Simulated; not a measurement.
**Structure relaxation of Mo2Rh**

All numbers below come from DFT PBE, scalar-relativistic, plane waves, PAW. Cutoff 420 eV, Γ-centred k mesh, Gaussian smearing, no spin polarisation in the final step.

Mo2Rh was placed on the cubic Laves (C15) structure type (Fd-3m, No. 227), with Rh in place of Mg, Mo in place of Cu, at a guessed volume.

```xyz
6
Lattice="0.0000 3.5885 3.5885 3.5885 0.0000 3.5885 3.5885 3.5885 0.0000" Properties=species:S:1:pos:R:3 pbc="T T T"
Mo    4.4856    4.4856    4.4856
Mo    4.4856    2.6914    2.6914
Mo    2.6914    2.6914    4.4856
Mo    2.6914    4.4856    2.6914
Rh    0.0000    0.0000    0.0000
Rh    1.7942    1.7942    1.7942
```

Cell and atoms relax at zero pressure; the relaxation can't lower the symmetry of the start. After a coarse first stage the cell is made exact in the group found at 0.06 Å.

Energies over the elements count from the elements' standard structures at the same level, with no empirical corrections.

(1) What does it relax into?

(2) What are its volume, energy, density and gap?

Answers

(1) It keeps Fd-3m (No. 227). The result has the cubic Laves (C15) structure. Conventional cell: a = 7.239 Å. Mo is coordinated by 6 Mo at 2.56 Å and 6 Rh at 3.00 Å; Rh is coordinated by 12 Mo at 3.00 Å and 4 Rh at 3.13 Å.

Space group Fd-3m:1 (No. 227). a = 7.239 Å, b = 7.239 Å, c = 7.239 Å, α = 90.00°, β = 90.00°, γ = 90.00°
```json
{"atom": "Mo", "site": "16c", "symmetry": ".-3m", "x": "0.1250", "y": "0.1250", "z": "0.1250"}
{"atom": "Rh", "site": "8b", "symmetry": "-43m", "x": "0.0000", "y": "0.0000", "z": "0.5000"}
```

(2) The volume per atom is 15.81 Å³. The density is 10.32 g/cm³ and the energy over the elements is 0.22 eV/atom. The gap on the 10×10×10 mesh is 0 eV (a metal).

The final run used a 10×10×10 mesh on its 6-atom cell and 0.10 eV smearing. The k mesh leaves about 4 meV/atom of noise in metals. Symmetry constrained the relaxation, so the result can be a saddle point. The steps took of the order of 2.2 core-minutes in all.